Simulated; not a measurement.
Input file for the program: R-CCSD(T)/aug-cc-pVDZ on C3H4 (SMILES C=C=C) with ghost functions, monomers drawn apart or pushed together.

Input:
```yaml
crystal:
  periodic: [false, false, false]
  atoms:
    - {symbol: C, position_ang: [-0.19840745, -2.03646657, 4.20926304]}
    - {symbol: C, position_ang: [-0.21495461, -0.84818080, 4.73635897]}
    - {symbol: C, position_ang: [-0.23029256, 0.34408112, 5.25379520]}
    - {symbol: H, position_ang: [-1.10942366, -2.51299382, 3.86587132]}
    - {symbol: H, position_ang: [0.72702098, -2.58918640, 4.09520141]}
    - {symbol: H, position_ang: [-0.11641765, 1.22650438, 4.63421512]}
    - {symbol: H, position_ang: [-0.35718712, 0.49478375, 6.31959038]}
basis:
  gaussian:
    orbitals: aug-cc-pVDZ
    ghost_atoms:
      - {symbol: N, position_ang: [0.30354768, 1.69793685, 0.84836188]}
      - {symbol: N, position_ang: [0.31512451, 0.74417632, 0.31923992]}
magnetization: {spin_polarized: false}
correlation: {method: ccsd_t, electrons: outside_noble_gas}
scf: {lower_state_search: off}
```

It printed:

```
WARN dft: RAYON_NUM_THREADS=2 ignored (pool sized by the plan → 2); use --threads N
Functional definition: HF
these checks for a lower state are left out or cut short: stability, starts, cluster_reference, orbital_swaps, neighbouring_geometries, increment
integrals: 0.38 GiB planned
1305 factors; integrals over basis functions are off by at most 6.7e-4 eV
mean field: 0.35 GiB planned
mean field evaluation 1: about -3150.8573 eV, gradient 2.7e1 eV
mean field evaluation 2: about -3150.8574 eV, gradient 2.7e1 eV
mean field evaluation 4: about -3153.1390 eV, gradient 2.7e0 eV
mean field evaluation 8: about -3153.1705 eV, gradient 7.3e-2 eV
mean field -3153.17057412 eV, -115.8768813030 hartree, gradient 2.7e-6 eV, S^2 0.000000; 0 other end points of the search recorded, 0 dependent functions left out
3 core orbitals not correlated
reference -3153.17057412 eV, -115.8768813030 hartree; 8, 8 occupied and 140, 140 virtual orbitals, 1305 factors
second order -10.99943331 eV of doubles, -0.00000000 eV of singles
coupled cluster: 1.12 GiB planned
cycle   1  -11.48675850 eV  change   -4.9e-1 eV  update   7.7e-2
cycle   2  -11.82366900 eV  change   -3.4e-1 eV  update   2.7e-2
cycle   3  -11.89608205 eV  change   -7.2e-2 eV  update   1.2e-2
cycle   4  -11.89655590 eV  change   -4.7e-4 eV  update   3.7e-3
cycle   5  -11.89819301 eV  change   -1.6e-3 eV  update   1.2e-3
cycle   6  -11.89832762 eV  change   -1.3e-4 eV  update   3.8e-4
cycle   7  -11.89837188 eV  change   -4.4e-5 eV  update   1.2e-4
cycle   8  -11.89842630 eV  change   -5.4e-5 eV  update   4.5e-5
cycle   9  -11.89842575 eV  change    5.5e-7 eV  update   1.3e-5
perturbative correction -0.49086518 eV, -0.0180389626 hartree
Total energy: -3165.55986504 eV, -116.3321793468 hartree
Checks for a lower state left out: stability, starts, cluster_reference, orbital_swaps, neighbouring_geometries, increment
```

The run converged.

Cost: roughly 22 core-seconds.
